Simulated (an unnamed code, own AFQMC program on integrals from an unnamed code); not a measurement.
**The Al2–C1 bond of CH₄AlFS, singlet, worked out**

```yaml
atoms:
  - { symbol: C, position_ang: [-0.1457, 1.3582, -0.1836] }
  - { symbol: Al, position_ang: [0.3244, -0.4962, 0.1050] }
  - { symbol: F, position_ang: [1.9003, -0.9409, 0.4312] }
  - { symbol: S, position_ang: [-1.1144, -2.1322, 0.0294] }
  - { symbol: H, position_ang: [-1.2287, 1.4959, -0.3256] }
  - { symbol: H, position_ang: [0.1704, 1.9792, 0.6703] }
  - { symbol: H, position_ang: [0.3675, 1.7537, -1.0755] }
  - { symbol: H, position_ang: [-0.1816, -3.0748, 0.2931] }
```

The molecule and both fragments are relaxed with PBE0/def2-SVP; the fragments keep their bonds.

Basis def2-TZVP. Noble-gas cores (and the filled d shells of Ga–Kr and In–Xe) are frozen. The unnamed code and our own AFQMC program on the same integrals; the CISD trial comes from CCSD amplitudes, and released means the phaseless constraint is let go. Error bars are statistical, one sigma.

Total energies in eV. CBS is CCSD(T) at the limit of def2-TZVPP/QZVPP (extrapolated itself); the highest rung of each member is named.

Cautions: CH₄AlFS (singlet): the released value is read at 0.90 1/Eh with a noise of 16 meV, more than in the cases checked (meV from the phaseless value at times in 1/Eh: -2 ± 12 at 0.21, 0 ± 13 at 0.42, -8 ± 15 at 0.63, 12 ± 16 at 0.90); AlHSF (doublet): the released value is read at 1.50 1/Eh with a noise of 11 meV, more than in the cases checked (meV from the phaseless value at times in 1/Eh: -10 ± 7 at 0.24, -7 ± 6 at 0.51, -13 ± 7 at 0.99, -10 ± 11 at 1.50).

```json
{"member": "AlHSF, doublet", "count": "+1", "CCSD(T)/def2-TZVP": "-20140.4274", "highest rung in def2-TZVP": "-20140.4824 ± 0.0108", "which": "released AFQMC", "CCSD(T)/CBS": "-20143.4578"}
{"member": "CH3 (doublet)", "count": "+1", "CCSD(T)/def2-TZVP": "-1081.7482", "highest rung in def2-TZVP": "-1081.7646", "which": "CCSDT(Q)", "CCSD(T)/CBS": "-1082.4477"}
{"member": "CH₄AlFS, singlet", "count": "-1", "CCSD(T)/def2-TZVP": "-21225.8512", "highest rung in def2-TZVP": "-21225.9097 ± 0.0158", "which": "released AFQMC", "CCSD(T)/CBS": "-21229.6807"}
```

Task: Work out the best estimate of the bond energy: the CCSD(T)/CBS difference plus the step from CCSD(T) to the highest rung.

Result: Sums with the counts: CCSD(T)/CBS 3.7752 eV, highest rung 3.6627 eV, CCSD(T)/def2-TZVP 3.6756 eV. The step is 3.6627 − 3.6756 = -0.0129 eV, so the best estimate is 3.7752 + (-0.0129) = 3.7623 eV = 86.8 kcal/mol, with sampling noise 0.019 eV. The step is under twice that noise, so its sign is open. The basis set is worth 0.100 eV of it. Zero-point, core-correlation and spin–orbit terms aren't in it. Past Ne the Hartree–Fock part of each CBS total tends to overshoot, since the cores don't follow the formula; that largely cancels in the difference.

Best estimates are given only where the step beyond CCSD(T) is under 0.3 eV and no member's determinant is very poor (T1 over 0.05, or 0.07 for open shells, ⟨S²⟩ too high by 0.3, two states mixed), so the hardest cases are missing from such tables.

CCSDT and higher add their correlation energy to the determinant of the CCSD(T) run, since their own runs factorise the integrals more tightly (a shift of under 2 meV). Each member of a difference takes its own highest rung, so a best estimate needn't equal the limit plus the step of one row. Released energies are given only where the last usable release times agree within the noise; a slower fall can still hide under it.

Time and hardware, on AMD EPYC 7R13 (Zen 3): PBE/def2-TZVP in the unnamed code (2 runs), 1.7 to 4.1 s each on one thread; PBE0/def2-TZVP in the unnamed code (2 runs), 2.5 to 5.5 s each on one thread; CCSD(T)/def2-TZVP in the unnamed code (2 runs), 4.4 to 5.5 s each on one NVIDIA H100 GPU, with one thread. Each time covers all that its run computed. The hosts and some GPUs were shared, and the unnamed code was a development build.
